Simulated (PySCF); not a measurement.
Isomers of C9H10N2, one GFN2-xTB conformer each. Single-point energies are computed at PBE0/pcSseg-1 (PySCF, gas phase, no added dispersion term), electronic only.

```csv
SMILES,GFN2-xTB relative energy (kJ/mol)
Cc1nn(C)c2ccccc12,0.0
N#C/C=C1/CCCC[C@@H]1C#N,215.0
C#Cc1cnncc1C(C)C,276.9
C#Cc1ccnnc1C(C)C,275.3
CN(C)c1ccc(C#N)cc1,127.8
```

Conformers: `[N:1]#[C:2]/[CH:3]=[C:4]1/[CH2:5][CH2:6][CH2:7][CH2:8][C@@H:9]1[C:10]#[N:11]` with C3–C4–C5–C6 124°, C4–C5–C6–C7 56°, C5–C6–C7–C8 -59°, C6–C7–C8–C9 58°; `[CH:1]#[C:2][c:3]1[cH:4][n:5][n:6][cH:7][c:8]1[CH:9]([CH3:10])[CH3:11]` with C7–C8–C9–C10 62°; `[CH:1]#[C:2][c:3]1[cH:4][cH:5][n:6][n:7][c:8]1[CH:9]([CH3:10])[CH3:11]` with N7–C8–C9–C10 -94°.

What does PBE0/pcSseg-1 give for the same structures?

| SMILES | PBE0/pcSseg-1 E (Eh) | PBE0/pcSseg-1 (kJ/mol) | GFN2-xTB (kJ/mol) | point group |
| --- | --- | --- | --- | --- |
| Cc1nn(C)c2ccccc12 | -457.88534 | 0.0 | 0.0 | Cs |
| CN(C)c1ccc(C#N)cc1 | -457.86103 | 63.8 | 127.8 | C2v |
| N#C/C=C1/CCCC[C@@H]1C#N | -457.84251 | 112.5 | 215.0 | C1 |
| C#Cc1ccnnc1C(C)C | -457.77485 | 290.1 | 275.3 | C1 |
| C#Cc1cnncc1C(C)C | -457.77280 | 295.5 | 276.9 | Cs |

Both levels put the same isomer lowest; measured from each level's own lowest isomer, the values differ by up to 102.5 kJ/mol (N#C/C=C1/CCCC[C@@H]1C#N: 215.0 against 112.5). As drawn, the highest has a C≡C bond, which the lowest lacks. Neighbours about 10 kJ/mol apart or less (C#Cc1ccnnc1C(C)C and C#Cc1cnncc1C(C)C) can change places with a better method, another conformer or zero-point energy.

Which frontier levels, dipoles and rotational constants go with these structures?

```
                 SMILES  HOMO (eV, PBE0/pcSseg-1)  LUMO (eV)  dipole (D)       A, B, C (MHz)
      Cc1nn(C)c2ccccc12                     -6.13      -0.73        1.27   1639, 1212, 703.0
     CN(C)c1ccc(C#N)cc1                     -6.07      -0.81        7.93  3513, 586.5, 505.8
N#C/C=C1/CCCC[C@@H]1C#N                     -8.14      -1.76        5.46  1596, 877.2, 727.4
       C#Cc1ccnnc1C(C)C                     -6.67      -1.98        3.86   1351, 1192, 704.9
       C#Cc1cnncc1C(C)C                     -6.68      -1.88        4.80   1341, 1108, 697.3
```

Cost: 5 timed runs behind this (PBE0/pcSseg-1 NMR shielding; inputs of 21 atoms) took 50 s to 2.4 min of wall time each (median 67 s), on one thread of Intel Xeon Platinum 8488C (where recorded). Some hosts were shared, so the times are rough.
